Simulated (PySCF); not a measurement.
Gas-phase reaction: (CH3)3Si + 3 C3H5 (allyl) → Si(CH3)4 + 2 C4H6 (cyclic)

Computed with PySCF and rigid-rotor harmonic-oscillator thermochemistry at 1 bar. † marks an energy on the PBE0/def2-TZVP geometry and frequencies; other levels use their own. CCSD(T) freezes the core. 6-31G* has spherical d functions here. Open shells (unrestricted): (CH3)3Si (multiplicity 2), C3H5 (allyl) (multiplicity 2); the rest are closed-shell singlets. (CH3)3Si: computed as isolated molecules; such fragments, hydroxides, amides, oligomers or adducts are transient or little studied in the gas. CCSD(T) isn't extrapolated to the basis-set limit. Warning, spin contamination: C3H5 (allyl) (CCSD(T)/def2-SVP†, HF/6-31G*).

HF/6-31G* gives ΔH°(298 K) = -132 kJ.

### Question
What do PBE0/def2-TZVP, CCSD(T)/def2-SVP†, ωB97X-V/def2-TZVP† give?

### Answer
PBE0/def2-TZVP: -389 kJ; CCSD(T)/def2-SVP†: -408 kJ; ωB97X-V/def2-TZVP†: -435 kJ. For scale, ΔH°(298 K) is -132 kJ at this level, -435 kJ at ωB97M-V/def2-TZVP†, and runs from -587 to -128 kJ over the 18 levels computed († marks an energy on the PBE0/def2-TZVP geometry).
